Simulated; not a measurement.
Input (B3LYP-D3(BJ)/def2-TZVP):

Input:
```yaml
crystal:
  periodic: [false, false, false]
  atoms:
    - {symbol: O, position_ang: [0.00912179, -0.01043648, 1.38325732]}
    - {symbol: C, position_ang: [0.01222065, 1.07533178, 0.59349434]}
    - {symbol: C, position_ang: [-0.00342644, -1.08327591, 0.57613288]}
    - {symbol: C, position_ang: [0.00159766, 0.71510391, -0.71751431]}
    - {symbol: C, position_ang: [-0.00863528, -0.70187211, -0.72892963]}
    - {symbol: H, position_ang: [0.02217127, 2.03328239, 1.07437411]}
    - {symbol: H, position_ang: [-0.00741584, -2.04894299, 1.04140904]}
    - {symbol: H, position_ang: [0.00122237, 1.36703635, -1.56670126]}
    - {symbol: H, position_ang: [-0.01844589, -1.33989065, -1.58855451]}
basis:
  gaussian:
    orbitals: def2-TZVP
hamiltonian:
  xc: b3lyp
  dispersion: d3bj
relax: {f_tol: 0.002, max_steps: 150}
```

End of the output:

```
mean field evaluation 64: about -6261.7534 eV, gradient 1.5e-5 eV
mean field -6261.75344172 eV, -230.1151946142 hartree, gradient 1.5e-5 eV, S^2 0.000000; 1 other end points of the search recorded, 0 dependent functions left out
the calculation of the forces begins
reference -6261.75366840 eV, -230.1152029447 hartree; 18, 18 occupied and 161, 161 virtual orbitals, 1047 factors
Total energy: -6262.05488358 eV, -230.1262723984 hartree
Atom 0 at     0.009244    -0.010481     1.386218 Å, force     0.000042     0.000010    -0.000151 eV/Å
Atom 1 at     0.012289     1.090112     0.584678 Å, force     0.000056     0.000259    -0.000074 eV/Å
Atom 2 at    -0.003574    -1.097926     0.567024 Å, force     0.000073    -0.000254    -0.000091 eV/Å
Atom 3 at     0.001707     0.722902    -0.719747 Å, force    -0.000033    -0.000839     0.000080 eV/Å
Atom 4 at    -0.008686    -0.709602    -0.731305 Å, force    -0.000062     0.000833     0.000093 eV/Å
Atom 5 at     0.022203     2.040264     1.087967 Å, force    -0.000012     0.000046     0.000089 eV/Å
Atom 6 at    -0.007453    -2.056119     1.054916 Å, force    -0.000109    -0.000049     0.000083 eV/Å
Atom 7 at     0.001301     1.382921    -1.570344 Å, force    -0.000051     0.000134    -0.000012 eV/Å
Atom 8 at    -0.018621    -1.355734    -1.592440 Å, force     0.000097    -0.000140    -0.000017 eV/Å
Dipole moment:    -0.000794     0.001078    -0.132932 e Å
```
